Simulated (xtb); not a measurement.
C$_{2}$H$_{5}$O, charge -1, singlet, at the geometry of the source list. Base run: GFN2-xTB (xtb 6.7.1).

Geometry (Å):
```xyz
8

C      1.1215    -0.4821     0.0000
C     -0.0467     0.4778     0.0000
O     -1.2368    -0.3094     0.0000
H     -1.9933     0.2998     0.0000
H     -0.0042     1.1258     0.8869
H     -0.0042     1.1258    -0.8869
H      1.0819    -1.1189     0.8859
H      1.0819    -1.1189    -0.8859
```
Charge -1, spin multiplicity 1.
All else is at xtb's defaults.
Base energy -10.95589 Eh.

Each row names what was changed in the base input (with any setting that the change needs).

| change | ΔE vs base (mEh) | HOMO-LUMO gap (eV) | G_solv (kcal/mol) | SCF cycles |
|---|---|---|---|---|
| base | 0.000 | 7.72 | - | 10 |
| alpb = dmso | -99.785 | 8.33 | -64.56 | 10 |
| acc = 1000 | 0.004 | 7.72 | - | 5 |
| file = coord | 0.000 | 7.72 | - | 10 |
| alpb = benzene | -85.630 | 7.99 | -54.10 | 10 |
| etemp = 10000 | -1.539 | 7.83 | - | 10 |
| gbsa = toluene | -94.700 | 8.12 | -60.18 | 9 |

ALPB and GBSA are two models with their own fitted parameters for each solvent, which aren't always the measured dielectric constant.
